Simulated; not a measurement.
**AlSiH5 (singlet): from Hartree-Fock to the top rungs at distance Al1–H4 along a hydrogen transfer = 2.482 Å, cc-pVDZ**

The task here is to estimate one member of a computed series from the others.

Computed with an electronic-structure code, Gaussian basis. Level: cc-pVDZ, core rule «outside noble gas», up to 10 orbitals frozen.

Plan: UHF; CCSD(T) on RHF; CCSD(T) on UHF; BCCD(T) on RHF; CISD; CCSDT(Q) on RHF; CCSDT(Q) on UHF; CASSCF and NEVPT2, 2 electrons in 2 orbitals; CASSCF and NEVPT2, 8 electrons in 8 orbitals.

7 further runs of the same task are left out: 1 for a known fault of the program, 6 that didn't finish.

## What is computed

The geometry derives from fragments relaxed apart (PBE0/def2-TZVP) and kept rigid, so it is no stationary point. A hydrogen atom is moved between rigid fragments.

7 atoms, charge 0, spin multiplicity 1.

Atoms are counted from 1 here; the program's logs count them from 0.

Bond lengths: Al1–H2 1.586 Å, Al1–H3 1.586 Å, H4–Si5 1.440 Å, Si5–H6 1.526 Å, Si5–H7 1.526 Å. Angles: H2–Al1–H3 120.0°, H4–Si5–H6 113.7°, H4–Si5–H7 113.7°, H6–Si5–H7 91.2°.

Set-up of the first run:

File in.yaml:

```yaml
crystal:
  periodic: [false, false, false]
  atoms:
    - {symbol: Al, position_ang: [-1.999692, 0.029322, 0.000000]}
    - {symbol: H, position_ang: [-2.792615, 1.402706, 0.000000]}
    - {symbol: H, position_ang: [-2.792616, -1.344062, 0.000000]}
    - {symbol: H, position_ang: [0.482308, 0.029322, 0.000000]}
    - {symbol: Si, position_ang: [1.922308, 0.029322, 0.000000]}
    - {symbol: H, position_ang: [2.534488, -0.844962, 1.090012]}
    - {symbol: H, position_ang: [2.534488, -0.844962, -1.090012]}
basis:
  gaussian: {orbitals: cc-pVDZ}
magnetization: {spin_polarized: true, initial_magnetization: 0}
hamiltonian: {xc: hf}
output: {orbitals: {seedname: orbitals}}
```

On the command line:

```bash
$ dft run in.yaml --threads 1 --pin off --events-out ev --progress --plain --max-ram 2393MiB
```

Among the steps run: UHF; CCSD(T) on RHF; CCSD(T) on UHF; BCCD(T) on RHF; CISD; CCSDT(Q) on RHF; CCSDT(Q) on UHF; CASSCF and NEVPT2, 2 electrons in 2 orbitals; CASSCF and NEVPT2, 8 electrons in 8 orbitals.

One of the session's tables, all rows but one given; the rest of the session is left out.

| method | from RCCSDT(Q) (kcal/mol) |
| --- | --- |
| RHF | +167.00 |
| UHF | +133.49 |
| RMP2 | +45.29 |
| UMP2 | +35.57 |
| CISD | +30.63 |
| RCCSD | +10.62 |
| UCCSD | +5.68 |
| RCCSD(T) | +2.09 |
| UCCSD(T) | +3.03 |
| BCCD(T) | +2.68 |
| RCCSDT | ? |
| UCCSDT | +0.99 |
| RCCSDT(Q) | 0 |
| UCCSDT(Q) | +0.38 |
| CASSCF pair | +132.46 |
| NEVPT2 pair | +33.03 |
| CASSCF frontier | +104.60 |
| NEVPT2 frontier | +30.94 |

Estimate the missing values for RCCSDT.

As computed: from RCCSDT(Q) (kcal/mol): +0.92. In the column «from RCCSDT(Q) (kcal/mol)» it lies between UCCSDT(Q) (+0.38) and UCCSDT (+0.99).

Cost: 9 timed runs behind this (inputs of 7 atoms) took 0.87 to 71 s of wall time each (median 2.4 s), on one thread of AMD EPYC 9B14. Among them: BCCD(T)/cc-pVDZ, 1.4 s; CCSD(T)/cc-pVDZ (2 runs), 2.4 to 11 s each; CCSDT(Q)/cc-pVDZ (2 runs), 17 to 71 s each. Each time covers all that its run computed. The hosts were shared, so the times are rough. The program was a development build.
